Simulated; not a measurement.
Input file:

```yaml
crystal:
  periodic: [false, false, false]
  atoms:
    - {symbol: N, position_ang: [0.000000, 0.000000, -1.952000]}
    - {symbol: Al, position_ang: [0.000000, 0.000000, -0.104200]}
    - {symbol: P, position_ang: [0.000000, 0.000000, 2.056200]}
basis:
  gaussian: {orbitals: STO-3G, point_charges: [{charge: -0.50, position_ang: [3.727, 0.482, -0.587]}]}
magnetization: {spin_polarized: true, initial_magnetization: 1}
hamiltonian: {xc: hf}
output: {orbitals: {seedname: orbitals}}
```

```sh
$ dft run in.yaml --threads 1 --pin off --events-out ev --progress --plain --max-ram 2393MiB
```

(1) Roughly how long does this take on 1 thread of Arm Neoverse V1, shared host, and how much host memory?

```
251 factors; integrals over basis functions are off by at most 4.6e-5 eV
mean field evaluation 1: about -17098.6198 eV, gradient 4.5e1 eV
mean field evaluation 2: about -17098.6312 eV, gradient 4.5e1 eV
mean field evaluation 4: about -17114.6026 eV, gradient 3.9e1 eV
mean field evaluation 8: about -17126.8279 eV, gradient 8.6e0 eV
mean field evaluation 16: about -17128.6604 eV, gradient 3.6e0 eV
mean field evaluation 32: about -17127.9904 eV, gradient 8.3e0 eV
mean field evaluation 64: about -17130.3216 eV, gradient 2.5e0 eV
mean field evaluation 96: about -17130.5751 eV, gradient 4.9e-2 eV
mean field evaluation 128: about -17130.0396 eV, gradient 2.2e0 eV
mean field evaluation 160: about -17130.5434 eV, gradient 9.5e-2 eV
mean field evaluation 192: about -17129.9248 eV, gradient 7.7e0 eV
mean field evaluation 224: about -17129.5212 eV, gradient 6.1e-1 eV
mean field evaluation 256: about -17129.8370 eV, gradient 5.2e-1 eV
mean field evaluation 288: about -17125.1164 eV, gradient 6.2e0 eV
mean field evaluation 320: about -17128.4575 eV, gradient 1.9e0 eV
mean field evaluation 352: about -17130.5377 eV, gradient 3.6e-1 eV
mean field evaluation 384: about -17128.6427 eV, gradient 3.1e0 eV
mean field evaluation 416: about -17129.8174 eV, gradient 1.4e-2 eV
mean field -17130.59446986 eV, -629.5377352334 hartree, gradient 3.0e-6 eV, S^2 1.807006; 12 other end points of the search recorded, 0 dependent functions left out
reference -17130.59446986 eV, -629.5377352334 hartree; 18, 17 occupied and 5, 6 virtual orbitals, 251 factors
Total energy: -17130.59446986 eV, -629.5377352334 hartree
```

Results:

(1) 1.1 s wall and 0.15 GiB.
